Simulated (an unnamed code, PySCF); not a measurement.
This PySCF input computes a CAM-B3LYP/def2-TZVPD energy:

```python
from pyscf import gto, scf, dft

mol = gto.M(
    atom='''
    C    -0.15695778    0.14380206   -0.00182283
    O     0.16307591    1.35350479    0.03373055
    O    -1.29844570   -0.37101053   -0.03666319
    C     1.02325564   -0.88112702    0.00259799
    H     1.99411815   -0.38119220   -0.01032534
    H     0.95217891   -1.51222557    0.89410494
    H     0.93887411   -1.54258662   -0.86496950
    ''',
    basis='def2-tzvpd',
    charge=-1,
    spin=0,
    verbose=4,
)

mf = dft.RKS(mol, xc='camb3lyp').density_fit(auxbasis='def2-universal-jkfit')
mf.grids.level = 3
mf.conv_tol = 1e-9
mf.max_cycle = 100
mf.max_memory = 1500
mf.kernel()
if not mf.converged:
    mf = mf.newton()
    mf.kernel(mf.make_rdm1())
mf.analyze()
```

Problem. Write an input for the same energy in the unnamed code and say what it gives.

Solution. 
Unnamed-code input:
```yaml
crystal:
  periodic: [false, false, false]
  atoms:
    - {symbol: C, position_ang: [-0.15695778, 0.14380206, -0.00182283]}
    - {symbol: O, position_ang: [0.16307591, 1.35350479, 0.03373055]}
    - {symbol: O, position_ang: [-1.29844570, -0.37101053, -0.03666319]}
    - {symbol: C, position_ang: [1.02325564, -0.88112702, 0.00259799]}
    - {symbol: H, position_ang: [1.99411815, -0.38119220, -0.01032534]}
    - {symbol: H, position_ang: [0.95217891, -1.51222557, 0.89410494]}
    - {symbol: H, position_ang: [0.93887411, -1.54258662, -0.86496950]}
basis:
  gaussian:
    orbitals: def2-TZVPD
hamiltonian:
  xc: {name: CAM-B3LYP}
total_charge: -1
output: {forces: true}
```
It gives -228.53550 Eh, and PySCF -228.53555 Eh, a difference of 0.05 mEh, from the treatment of integrals and grids.

It need not be the lowest isomer of its formula. Whether it binds its extra electron was not tested at this geometry.
